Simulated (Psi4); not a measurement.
**ROMP2/aug-cc-pV(D+d)Z run of Si2H3Cl (SMILES [SiH3][Si]Cl)**

What is the energy difference between two shapes of Si2H3Cl at ROMP2/aug-cc-pV(D+d)Z? 

The calculation is run with Psi4 1.11.

1 further run of the same task is left out (it didn't finish).

## 1. Starting point

Si2H3Cl has 6 atoms, charge 0, and is taken as a triplet. SMILES: `[SiH3][Si]Cl`. The coordinates come from a GFN2-xTB relaxation.

Bond lengths: Si1–Si2 2.282 Å, Si2–Cl3 2.082 Å, Si1–H4 1.472 Å, Si1–H5 1.472 Å, Si1–H6 1.462 Å. Angles: Si1–Si2–Cl3 116.4°, Si2–Si1–H4 116.2°, Si2–Si1–H5 116.2°, Si2–Si1–H6 101.9°, H4–Si1–H5 104.3°, H4–Si1–H6 109.0°, H5–Si1–H6 108.9°.

## 2. A single-point energy at ROMP2/aug-cc-pV(D+d)Z

Contents of input.inp:

```
memory 1600 mb

molecule {
  0 3
  Si
  Si 1 r2
  Cl 2 r3 1 a3
  H 1 r4 2 a4 3 d4
  H 1 r5 4 a5 2 d5
  H 1 r6 4 a6 5 d6

  r2 = 2.282385
  r3 = 2.082404
  a3 = 116.3689
  r4 = 1.471653
  a4 = 116.2194
  d4 = -61.67252
  r5 = 1.471746
  a5 = 104.33347
  d5 = -129.39097
  r6 = 1.462174
  a6 = 108.97071
  d6 = -116.23677
}

set globals {
  basis       aug-cc-pV(D+d)Z
  reference   rohf
  scf_type    pk
  freeze_core true
  mp2_type    conv
}

energy('mp2')
```

Command:

```bash
$ psi4 -n 1 input.inp input.out
```

input.out:

```text
[...]
  Running in c1 symmetry.
[...]
  Nuclear repulsion =  168.923099480507716
[...]
  Multiplicity = 3
[...]
  Nalpha       = 25
  Nbeta        = 23
[...]
    Number of basis functions: 123
[...]
   @ROHF iter   1: -1039.04341921608921   -5.19551e-01   1.27371e-03 DIIS
[...]
   @ROHF iter  12: -1039.10388826653275   -2.16005e-11   4.94151e-09 DIIS
[...]
    Orbital Energies [Eh]
    ---------------------
    Doubly Occupied:
       1A   -104.834513     2A    -68.832905     3A    -68.796604
       4A    -10.561609     5A     -8.028786     6A     -8.026320
       7A     -8.026181     8A     -6.177513     9A     -6.145238
      10A     -4.282511    11A     -4.281297    12A     -4.281157
      13A     -4.251566    14A     -4.250979    15A     -4.250837
      16A     -1.097818    17A     -0.756615    18A     -0.624967
      19A     -0.510875    20A     -0.496317    21A     -0.491905
      22A     -0.480749    23A     -0.460425
    Singly Occupied:
      24A     -0.191734    25A     -0.115626
[...]
  @ROHF Final Energy: -1039.10388826653275
   => Energetics <=
    Nuclear Repulsion Energy =            168.9230994805077160
    One-Electron Energy =               -1775.4402373573016121
    Two-Electron Energy =                 567.4132496102612322
    Total Energy =                      -1039.1038882665325218
[...]
 Multipole Moments:
 ------------------------------------------------------------------------------------
     Multipole            Electronic (a.u.)      Nuclear  (a.u.)        Total (a.u.)
 ------------------------------------------------------------------------------------
 L = 1.  Multiply by 2.5417464519 to convert [e a0] to [Debye]
 Dipole X            :          0.0001259           -0.0000326            0.0000933
 Dipole Y            :         -2.7505486            3.2196792            0.4691306
 Dipole Z            :          7.6748411           -7.9912994           -0.3164583
 Magnitude           :                                                    0.5658882
[...]
	SCS-MP2 Total Energy (a.u.)        : -1039.42655508567441
	SOS-MP2 Total Energy (a.u.)        : -1039.42485186341833
	SCSN-MP2 Total Energy (a.u.)       : -1039.23627918950137
[...]
	SOS-PI-MP2 Total Energy (a.u.)     : -1039.44954137087120
[...]
	MP2 Total Energy (a.u.)            : -1039.42670793677803
[...]
```

Run time: 26 s. Hardware: 1 thread of AMD EPYC 9R45 (Zen 5), shared host; peak memory 1.4 GiB.

## 3. The distorted shape

Contents of job.in:

```
memory 1600 mb

molecule {
  0 3
  Si
  Si 1 R2
  Cl 2 R3 1 A3
  H 1 R4 2 A4 3 D4
  H 1 R5 4 A5 2 D5
  H 1 R6 4 A6 5 D6

  R2 = 2.34825
  R3 = 2.092203
  A3 = 118.50848
  R4 = 1.428404
  A4 = 110.80797
  D4 = -61.00281
  R5 = 1.458997
  A5 = 107.92354
  D5 = -123.24469
  R6 = 1.50869
  A6 = 114.34521
  D6 = -126.22097
  units angstrom
}

set globals {
  basis       aug-cc-pV(D+d)Z
  reference   rohf
  scf_type    pk
  freeze_core true
  mp2_type    conv
}

energy("mp2")
print_variables()
```

Command:

```bash
$ psi4 job.in job.out -n 1
```

job.out:

```text
[...]
  Running in c1 symmetry.
[...]
  Nuclear repulsion =  166.440359795880624
[...]
  Multiplicity = 3
[...]
  Nalpha       = 25
  Nbeta        = 23
[...]
    Number of basis functions: 123
[...]
   @ROHF iter   1: -1039.04668845884362   -5.75696e-01   1.23499e-03 DIIS
[...]
   @ROHF iter  12: -1039.10432352821795   -2.18279e-11   5.23851e-09 DIIS
[...]
    Orbital Energies [Eh]
    ---------------------
    Doubly Occupied:
       1A   -104.829430     2A    -68.828014     3A    -68.804145
       4A    -10.556354     5A     -8.023519     6A     -8.021089
       7A     -8.020944     8A     -6.171647     9A     -6.151926
      10A     -4.276579    11A     -4.275380    12A     -4.275114
      13A     -4.258284    14A     -4.257713    15A     -4.257481
      16A     -1.091272    17A     -0.755805    18A     -0.619110
      19A     -0.516930    20A     -0.509350    21A     -0.483826
      22A     -0.476494    23A     -0.452915
    Singly Occupied:
      24A     -0.182804    25A     -0.108726
[...]
  @ROHF Final Energy: -1039.10432352821795
   => Energetics <=
    Nuclear Repulsion Energy =            166.4403597958806245
    One-Electron Energy =               -1770.5635994209992532
    Two-Electron Energy =                 565.0189160969006252
    Total Energy =                      -1039.1043235282181740
[...]
 Multipole Moments:
 ------------------------------------------------------------------------------------
     Multipole            Electronic (a.u.)      Nuclear  (a.u.)        Total (a.u.)
 ------------------------------------------------------------------------------------
 L = 1.  Multiply by 2.5417464519 to convert [e a0] to [Debye]
 Dipole X            :          0.0473374           -0.0300797            0.0172577
 Dipole Y            :         -2.6847399            3.1599855            0.4752456
 Dipole Z            :          7.3450261           -7.9687972           -0.6237711
 Magnitude           :                                                    0.7843766
[...]
	SCS-MP2 Total Energy (a.u.)        : -1039.42717588827668
	SOS-MP2 Total Energy (a.u.)        : -1039.40083613948445
	SCSN-MP2 Total Energy (a.u.)       : -1039.23630269610180
[...]
	SOS-PI-MP2 Total Energy (a.u.)     : -1039.45025490802868
[...]
	MP2 Total Energy (a.u.)            : -1039.42712133426107
[...]
```

Run time: 25 s. Hardware: 1 thread of AMD EPYC 9R45 (Zen 5), shared host; peak memory 1.4 GiB.

## 4. Results

At ROMP2/aug-cc-pV(D+d)Z, 15 core orbitals frozen:

| quantity | value |
| --- | --- |
| first shape: total energy | -1039.42671 Eh |
| first shape: correlation energy (15 core orbitals frozen) | -322.8 mEh |
| distorted shape: total energy | -1039.42712 Eh |
| distorted shape: correlation energy (15 core orbitals frozen) | -322.8 mEh |
| energy change with the atoms displaced | -0.011 eV |

With the atoms displaced the energy falls by 0.01 eV (1.1 kJ/mol). The first shape isn't relaxed at this level, so the change isn't measured from a minimum.
